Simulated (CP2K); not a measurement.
**SF (Monosulfur monofluoride): RM1**

What is the vertical doublet–quartet gap of SF (Monosulfur monofluoride) at RM1? 

The calculation is run with CP2K 2026.2.

3 further runs of the same task are left out: 3 set aside as unsound or not needed.

## 1. Starting point

The species is SF (2 atoms), meant as a doublet with charge 0. As SMILES, `F[S]`. The coordinates come from a GFN2-xTB relaxation.

Bond lengths: F1–S2 1.627 Å.

## 2. Energy and gradient at RM1

Input file calc.inp:

```
&GLOBAL
    PROJECT_NAME calc
    RUN_TYPE ENERGY_FORCE
    PRINT_LEVEL MEDIUM
&END GLOBAL

&FORCE_EVAL
    METHOD Quickstep
    &DFT
        MULTIPLICITY 2
        UKS T
        # Quickstep
        &QS
            METHOD RM1
            EPS_DEFAULT 1.0E-10
            &SE
                &COULOMB
                    CUTOFF [angstrom] 50
                    RC_RANGE [angstrom] 0
                &END COULOMB
                &EXCHANGE
                    CUTOFF [angstrom] 50
                    RC_RANGE [angstrom] 0
                &END EXCHANGE
            &END SE
        &END QS
        &POISSON
            PERIODIC NONE
            POISSON_SOLVER ANALYTIC
        &END POISSON
        &SCF
            SCF_GUESS ATOMIC
            EPS_SCF 1.0E-06
            MAX_SCF 100
            ADDED_MOS 8
            &DIAGONALIZATION
                ALGORITHM STANDARD
            &END DIAGONALIZATION
            &MIXING
                METHOD DIRECT_P_MIXING
                ALPHA 0.4
            &END MIXING
        &END SCF
        # extra output
        &PRINT
            &MOMENTS
                PERIODIC F
                REFERENCE COM
                MAX_MOMENT 1
            &END MOMENTS
            &MO ON
                ENERGIES T
                OCCUPATION_NUMBERS T
                NDIGITS 6
                &EACH
                    QS_SCF 0
                &END EACH
                ADD_LAST NUMERIC
            &END MO
            &HIRSHFELD OFF
            &END HIRSHFELD
        &END PRINT
    &END DFT
    &SUBSYS
        # box in angstrom
        &CELL
            ABC 16 16 17.6
            PERIODIC NONE
        &END CELL
        &COORD
            UNIT bohr
            F      0.0000000     0.0000000     0.0000000
            S      0.0000000     0.0000000     3.0736962
        &END COORD
        &TOPOLOGY
            &CENTER_COORDINATES
            &END CENTER_COORDINATES
        &END TOPOLOGY
    &END SUBSYS
    &PRINT
        &FORCES ON
        &END FORCES
    &END PRINT
&END FORCE_EVAL
```

The run is started by

```sh
$ OMP_NUM_THREADS=1 cp2k.psmp -i calc.inp > calc.out 2>&1
```

The log of the run:

```text
CP2K| version string:                                       CP2K version 2026.2
[...]
 GLOBAL| Method name                                                        CP2K
[...]
 GLOBAL| Run type                                                   ENERGY_FORCE
[...]
 *** WARNING in qs_environment.F:2191 :: More ADDED_MOs requested for beta ***
 *** spin than available.                                                  ***
 *** WARNING in qs_environment.F:2210 :: More added MOs requested than     ***
 *** available. The full set of unoccupied MOs will be used. Use           ***
 *** 'ADDED_MOS -1' to always use all available MOs and to get rid of this ***
[...]
                             - Atoms:                                          2
[...]
                             - Spherical basis functions:                      8
[...]
 Number of electrons:                                                          7
[...]
     1 P_Mix/Diag. 0.40E+00    0.0     0.70571418       -23.6088363588 -2.36E+01
[...]
    16 DIIS/Diag.  0.21E-06    0.0     0.00000054       -24.7698982124 -1.15E-11
  *** SCF run converged in    16 steps ***
  Core-core repulsion energy [eV]:                            322.53837293154749
  Core Hamiltonian energy [eV]:                             -1131.56521157248540
  Two-electron integral energy [eV]:                          270.00726059318038
  Electronic energy [eV]:                                    -996.56158127589526
  Total energy [eV]:                                         -674.02320834434772
  Atomic reference energy [eV]:                               673.68036471254459
  Heat of formation [kcal/mol]:                                -7.90616259646255
[...]
 SE_DIPOLE| Moment [Debye]          0.00000000       0.00000000      -1.12726580
 SE_DIPOLE| Derivative [a.u.]       0.00000000       0.00000000       0.00000000
 ENERGY| Total FORCE_EVAL ( QS ) energy [hartree]            -24.769898212359628
 FORCES| Atomic forces [hartree/bohr]
 FORCES|   Atom     x               y               z               |f|
 FORCES|      1 -2.36159260E-18 -1.30252646E-17  3.09528133E-02   3.09528133E-02
 FORCES|      2  2.36159260E-18  1.30252646E-17 -3.09528133E-02   3.09528133E-02
 FORCES| Sum     0.00000000E+00  0.00000000E+00  0.00000000E+00
 FORCES| Total atomic force                                       0.00000000E+00
[...]
```

Run time: 0.28 s. Hardware: 1 thread of Arm Neoverse V1, shared host.

## 3. The quartet, same level

Input file mol.inp:

```
&GLOBAL
    PROJECT_NAME mol
    RUN_TYPE ENERGY_FORCE
    PRINT_LEVEL MEDIUM
&END GLOBAL

&FORCE_EVAL
    METHOD QUICKSTEP
    &DFT
        MULTIPLICITY 4
        LSD T
        &QS
            METHOD RM1
            EPS_DEFAULT 1.0E-10
            &SE
                &COULOMB
                    CUTOFF [angstrom] 50
                    RC_RANGE [angstrom] 0
                &END COULOMB
                &EXCHANGE
                    CUTOFF [angstrom] 50
                    RC_RANGE [angstrom] 0
                &END EXCHANGE
            &END SE
        &END QS
        &POISSON
            PERIODIC NONE
            POISSON_SOLVER ANALYTIC
        &END POISSON
        # self-consistent field
        &SCF
            SCF_GUESS ATOMIC
            EPS_SCF 1.0E-06
            MAX_SCF 30
            &OT
                MINIMIZER DIIS
                PRECONDITIONER FULL_ALL
            &END OT
            &OUTER_SCF
                EPS_SCF 1.0E-06
                MAX_SCF 5
            &END OUTER_SCF
        &END SCF
        # extra output
        &PRINT
            &MOMENTS
                PERIODIC F
                REFERENCE COM
                MAX_MOMENT 1
            &END MOMENTS
            &MO_CUBES
                NLUMO 3
                NHOMO -1
                WRITE_CUBE F
            &END MO_CUBES
            &HIRSHFELD OFF
            &END HIRSHFELD
        &END PRINT
    &END DFT
    # structure
    &SUBSYS
        # box in angstrom
        &CELL
            ABC 16 16 17.6
            PERIODIC NONE
        &END CELL
        &COORD
            UNIT bohr
            F      0.0000000     0.0000000     0.0000000
            S      0.0000000     0.0000000     3.0736962
        &END COORD
        &TOPOLOGY
            &CENTER_COORDINATES
            &END CENTER_COORDINATES
        &END TOPOLOGY
    &END SUBSYS
    # extra output
    &PRINT
        &FORCES ON
        &END FORCES
    &END PRINT
&END FORCE_EVAL
```

The run is started by

```sh
$ OMP_NUM_THREADS=1 cp2k.psmp mol.inp > mol.out
```

The log of the run:

```text
CP2K| version string:                                       CP2K version 2026.2
[...]
 GLOBAL| Method name                                                        CP2K
[...]
 GLOBAL| Run type                                                   ENERGY_FORCE
[...]
                             - Atoms:                                          2
[...]
                             - Spherical basis functions:                      8
[...]
 Number of electrons:                                                          8
[...]
     1 OT DIIS     0.15E+00    0.0     0.14272325       -24.1274551755 -2.41E+01
[...]
    24 OT DIIS     0.15E+00    0.0     0.00000081       -24.6939517820 -1.93E-10
  *** SCF run converged in    24 steps ***
  Core-core repulsion energy [eV]:                            322.53837293154749
  Core Hamiltonian energy [eV]:                             -1136.55425431052208
  Two-electron integral energy [eV]:                          284.11856100692165
  Electronic energy [eV]:                                    -994.49497380706111
  Total energy [eV]:                                         -671.95660087551369
  Atomic reference energy [eV]:                               673.68036471254459
  Heat of formation [kcal/mol]:                                39.75094156420824
[...]
 SE_DIPOLE| Moment [Debye]         -0.00000459       0.00001145      -2.24772048
 SE_DIPOLE| Derivative [a.u.]       0.00000000       0.00000000       0.00000000
 *** WARNING in qs_scf_post_se.F:140 :: Printing of MO cube files not ***
 *** implemented for Semi-Empirical method.                           ***
 ENERGY| Total FORCE_EVAL ( QS ) energy [hartree]            -24.693951782031451
 FORCES| Atomic forces [hartree/bohr]
 FORCES|   Atom     x               y               z               |f|
 FORCES|      1  7.14914062E-07 -4.28792789E-07 -2.95343859E-02   2.95343859E-02
 FORCES|      2 -7.14914062E-07  4.28792789E-07  2.95343859E-02   2.95343859E-02
 FORCES| Sum     0.00000000E+00  0.00000000E+00  0.00000000E+00
 FORCES| Total atomic force                                       0.00000000E+00
[...]
```

Wall time 0.52 s (1 thread of Arm Neoverse V1, shared host).

## 4. What came out

At RM1:

| quantity | value |
| --- | --- |
| doublet: total energy | -24.76990 Eh |
| doublet: dipole moment | 1.13 D |
| doublet: HOMO energy (highest over α and β) | -9.63 eV |
| doublet: LUMO energy (lowest over α and β) | -2.38 eV |
| doublet: heat of formation at this unrelaxed shape | -7.9 kcal/mol |
| doublet: largest force on an atom | 1.592 eV/Å |
| quartet: total energy | -24.69395 Eh |
| quartet: dipole moment | 2.25 D |
| quartet: heat of formation at this unrelaxed shape | 39.8 kcal/mol |
| quartet: largest force on an atom | 1.519 eV/Å |
| vertical energy of the quartet above the doublet | 2.067 eV |

In words: At this shape the quartet lies 2.07 eV (199 kJ/mol) above the doublet. The largest force (doublet) is 1.59 eV/Å: the shape isn't a stationary point for this species at this level.
